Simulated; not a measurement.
Spin states of C2H4 (C=C). Each multiplicity (1, 3) was relaxed separately from this start (or a copy with other small noise):

```xyz
6

C     -0.6739     0.0239     0.0147
C      0.6802    -0.0339     0.0110
H     -1.2471    -0.8257     0.1452
H     -1.1655     0.9548    -0.2032
H      1.2440     0.8723    -0.1403
H      1.1624    -0.9914     0.1726
```

Charge 0. Energies are electronic, without zero-point terms. Only these multiplicities were tried. The multiplicity alone is fixed; the spatial state is the one that the search reached.

Q: What spin state does r2SCANh/def2-TZVP (unrestricted) prefer here?

A: Singlet < triplet. The singlet lies lowest; the triplet follows 56.6 kcal/mol above it.

| state | ΔE (kcal/mol) | <S²> | point group | bonding | Hessian |
|---|---|---|---|---|---|
| singlet | 0.0 | 0.00 | D2h | same bonds | minimum |
| triplet | 56.6 | 2.01 | D2d | same bonds | minimum |

- singlet: Bonds (Å): C1–C2 1.323, C1–H3 1.083, C1–H4 1.083, C2–H5 1.083, C2–H6 1.083; angles (°): C2–C1–H3 121.6, C2–C1–H4 121.6, H3–C1–H4 116.7, C1–C2–H5 121.6, C1–C2–H6 121.6, H5–C2–H6 116.7.
- triplet: Bond lengths (Å): C1–C2 1.442, C1–H3 1.085, C1–H4 1.085, C2–H5 1.085, C2–H6 1.085; angles (°): C2–C1–H3 121.7, C2–C1–H4 121.7, H3–C1–H4 116.6, C1–C2–H5 121.7, C1–C2–H6 121.7, H5–C2–H6 116.6.
